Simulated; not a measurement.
`C=NC(C)(O)F` → `C=NC(F)OC`  (isomerisation)

Isolated molecules relaxed with PBE0-D4/def2-TZVP; ΔE leaves out vibrations. CCSD(T)/CBS is the MP2 limit (def2-TZVPP, def2-QZVPP) plus CCSD(T) − MP2 in def2-TZVPP, frozen cores. Functionals use def2-TZVPP. B3LYP here is the variant with VWN-RPA as its local correlation; programs differ in this. Each species was taken in one conformer, which may not be the lowest.

| level | ΔE (kcal/mol) | difference from CCSD(T)/CBS |
| --- | --- | --- |
| PBE-D4 | 16.2 | -1.4 |
| r2SCAN-D4 | 17.1 | -0.5 |
| PBE0-D4 | 16.6 | -1.0 |
| ωB97X-V | 16.3 | -1.3 |
| B2PLYP | 15.9 | -1.7 |
| PBE | 15.9 | -1.7 |
| r2SCAN | 17.0 | -0.6 |
| PBE0 | 16.3 | -1.3 |
| B3LYP | 14.9 | -2.7 |
| HF/def2-TZVPP | 13.9 | -3.7 |
| MP2/def2-TZVPP | 18.0 | 0.4 |
| HF/def2-QZVPP | 13.9 | -3.7 |
| MP2/def2-QZVPP | 18.4 | 0.8 |
| HF/CBS(def2) | 13.8 | -3.8 |
| MP2/CBS(def2) | 18.7 | 1.1 |
| CCSD/CBS(def2) | 17.3 | -0.3 |
| CCSD(T)/CBS | 17.6 | 0 |

Largest T1 diagnostic among the species: 0.012.

In def2-TZVPP, CCSD(T) changes the Hartree–Fock value by +2.9 kcal/mol (the triples alone add +0.3 kcal/mol) and MP2 changes it by +4.0 kcal/mol.

CCSD(T)/CBS has its own doubt, a few kJ/mol and more with outer-core shells, so smaller differences from it don't rank the levels.

Wall times of runs on species here (12 atoms): PBE-D4/def2-TZVPP single point (2 runs), 2.3 to 2.8 s each; r2SCAN-D4/def2-TZVPP single point (2 runs), 3.5 to 6 s each; PBE0-D4/def2-TZVP relaxation (2 runs), 34 to 39 s each; CCSD(T)/def2-TZVPP single point (2 runs), 2.7 to 6.1 min each. They ran on 4 threads of Arm Neoverse V1 (where recorded). Some hosts were shared, and the program was a development build.
